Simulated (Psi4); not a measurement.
# wB97X-V/cc-pVDZ run of C3H5N (SMILES [C-]#[N+]CC)

Aim: the vertical ionisation energy of C3H5N at wB97X-V/cc-pVDZ, from 2 runs. 

The calculation is run with Psi4 1.11.

### 1 The structure to begin with

The species is C3H5N (9 atoms), meant as a singlet with charge 0. As SMILES, `[C-]#[N+]CC`. The shape is that of a PBE0-D4/def2-TZVP optimisation.

Bond lengths: C1–N2 1.165 Å, N2–C3 1.417 Å, C3–C4 1.518 Å, C3–H5 1.093 Å, C3–H6 1.093 Å, C4–H7 1.091 Å, C4–H8 1.091 Å, C4–H9 1.091 Å. Some angles: C1–N2–C3 178.6°, N2–C3–C4 111.8°, N2–C3–H5 108.0°, N2–C3–H6 108.0°, C4–C3–H5 110.8°, C4–C3–H6 110.8°, C3–C4–H7 110.8°, C3–C4–H8 110.8°, C3–C4–H9 109.7°, H5–C3–H6 107.3°.

### 2 The energy at wB97X-V/cc-pVDZ

job.in reads:

```
memory 1.6 GB

molecule molecule1 {
  C      2.32937091     0.08830690    -4.28221388
  N      1.62323695     0.47910226    -2.23480901
  C      0.72217774     0.90723862     0.24938716
  C     -1.36937114    -0.92458630     0.95325345
  H      2.32026243     0.72988782     1.54611722
  H      0.05533118     2.85928791     0.35757398
  H     -0.69609952    -2.87064516     0.86543787
  H     -2.97170771    -0.73121063    -0.32866117
  H     -2.01316304    -0.53736252     2.87387659
  units au
  symmetry c1
  no_reorient
  no_com
}

set basis cc-pVDZ
set puream true
set e_convergence 1e-09
set d_convergence 1e-08
set scf_type pk
set dft_radial_points 99
set dft_spherical_points 590

energy_value, wavefunction = energy("wb97x-v", return_wfn=True)
```

The run is started by

```console
$ psi4 -i job.in -o job.out -n 1
```

job.out:

```text
[...]
  Running in c1 symmetry.
[...]
  Nuclear repulsion =  105.715644705190613
[...]
  Multiplicity = 1
[...]
  Nalpha       = 15
  Nbeta        = 15
[...]
    Number of basis functions: 81
[...]
   @RKS iter   1:  -171.88909602707463   -7.41490e-01   5.23215e-03 ADIIS/DIIS
[...]
   @RKS iter  12:  -171.98944529630862   -4.23483e-12   3.99219e-09 DIIS
[...]
    Orbital Energies [Eh]
    ---------------------
    Doubly Occupied:
       1A    -14.449076     2A    -10.355142     3A    -10.306845
       4A    -10.298729     5A     -1.088524     6A     -0.933341
       7A     -0.810169     8A     -0.662639     9A     -0.610870
      10A     -0.557804    11A     -0.509960    12A     -0.501510
      13A     -0.434612    14A     -0.431126    15A     -0.403838
[...]
  @RKS Final Energy:  -171.98944529630862
   => Energetics <=
    Nuclear Repulsion Energy =            105.7156447051906127
    One-Electron Energy =                -439.3177395001538912
    Two-Electron Energy =                 178.6635533318136595
    DFT Exchange-Correlation Energy =     -17.1702556653273284
    Empirical Dispersion Energy =           0.0000000000000000
    VV10 Nonlocal Energy =                  0.1193518321682803
    Total Energy =                       -171.9894452963086167
[...]
 Multipole Moments:
 ------------------------------------------------------------------------------------
     Multipole            Electronic (a.u.)      Nuclear  (a.u.)        Total (a.u.)
 ------------------------------------------------------------------------------------
 L = 1.  Multiply by 2.5417464519 to convert [e a0] to [Debye]
 Dipole X            :        -18.7031619           18.1503471           -0.5528149
 Dipole Y            :         -3.0403275            3.2294286            0.1891010
 Dipole Z            :         30.1994260          -28.8067582            1.3926678
 Magnitude           :                                                    1.5102606
[...]
```

Run time: 2.7 min. Hardware: 1 thread of Intel Xeon Platinum 8375C at 2.90GHz (Ice Lake), shared host; peak memory 0.94 GiB.

### 3 The doublet cation

c3h5n.in reads:

```
memory 1.6 GB

molecule {
  1 2
  C      1.232650     0.046730    -2.266050
  N      0.858980     0.253530    -1.182610
  C      0.382160     0.480090     0.131970
  C     -0.724640    -0.489270     0.504440
  H      1.227830     0.386240     0.818170
  H      0.029280     1.513070     0.189220
  H     -0.368360    -1.519080     0.457970
  H     -1.572560    -0.386940    -0.173920
  H     -1.065320    -0.284360     1.520790
  symmetry c1
}

set {
  basis cc-pVDZ
  reference uks
  puream true
  e_convergence 1e-09
  d_convergence 1e-08
  scf_type pk
  dft_radial_points 99
  dft_spherical_points 590
  maxiter 100
}

result, w = energy("wb97x-v", return_wfn=True)
print_variables()
```

The run is started by

```console
$ psi4 c3h5n.in c3h5n.out -n 1
```

c3h5n.out:

```text
[...]
  Running in c1 symmetry.
[...]
  Nuclear repulsion =  105.715644660212362
[...]
  Multiplicity = 2
[...]
  Nalpha       = 15
  Nbeta        = 14
[...]
    Number of basis functions: 81
[...]
   @UKS iter   1:  -171.45043312458824   -3.02827e-01   5.82173e-03 DIIS/ADIIS
[...]
   @UKS iter  18:  -171.57674330145213   -2.55795e-12   6.20304e-09 DIIS
[...]
   @S^2 Observed:                7.794197371E-01
[...]
    Orbital Energies [Eh]
    ---------------------
    Alpha Occupied:
       1A    -14.797207     2A    -10.724043     3A    -10.567285
       4A    -10.472289     5A     -1.400100     6A     -1.178948
       7A     -1.018859     8A     -0.893666     9A     -0.842860
      10A     -0.842622    11A     -0.805381    12A     -0.738865
      13A     -0.692384    14A     -0.680137    15A     -0.656511
    Alpha Virtual:
      16A     -0.193555    17A     -0.192571    18A     -0.026978
      19A      0.025806    20A      0.027160    21A      0.048537
      22A      0.068036    23A      0.076977    24A      0.112090
      25A      0.158295    26A      0.272073    27A      0.278543
[...]
  @UKS Final Energy:  -171.57674330145213
   => Energetics <=
    Nuclear Repulsion Energy =            105.7156446602123623
    One-Electron Energy =                -431.5820990685798506
    Two-Electron Energy =                 171.1630147353801590
    DFT Exchange-Correlation Energy =     -16.9896693621383861
    Empirical Dispersion Energy =           0.0000000000000000
    VV10 Nonlocal Energy =                  0.1163657336735845
    Total Energy =                       -171.5767433014521259
[...]
 Multipole Moments:
 ------------------------------------------------------------------------------------
     Multipole            Electronic (a.u.)      Nuclear  (a.u.)        Total (a.u.)
 ------------------------------------------------------------------------------------
 L = 1.  Multiply by 2.5417464519 to convert [e a0] to [Debye]
 Dipole X            :          3.9772896           -3.4250241            0.5522654
 Dipole Y            :          0.7678946           -0.5891335            0.1787611
 Dipole Z            :         -6.2048327            5.4722932           -0.7325395
 Magnitude           :                                                    0.9346480
[...]
```

Wall time 4.1 min (1 thread of Intel Xeon Platinum 8375C at 2.90GHz (Ice Lake), shared host); peak memory 0.95 GiB.

### 4 Summary of results

At wB97X-V/cc-pVDZ:

| quantity | value |
| --- | --- |
| singlet C3H5N: total energy | -171.98945 Eh |
| singlet C3H5N: dipole moment | 3.84 D |
| singlet C3H5N: HOMO energy | -10.99 eV |
| singlet C3H5N: LUMO energy | 3.30 eV |
| singlet C3H5N: HOMO–LUMO gap | 14.29 eV |
| doublet cation: total energy | -171.57674 Eh |
| doublet cation: HOMO energy (highest over α and β) | -17.82 eV |
| doublet cation: LUMO energy (lowest over α and β) | -11.36 eV |
| doublet cation: ⟨S²⟩ | 0.779 |
| vertical ionisation energy (to the doublet cation) | 11.230 eV |

**Reading.** Removing an electron at fixed nuclei costs 11.23 eV (259 kcal/mol). −ε(HOMO) before ionisation, 10.99 eV, is 0.24 eV below this ionisation energy.
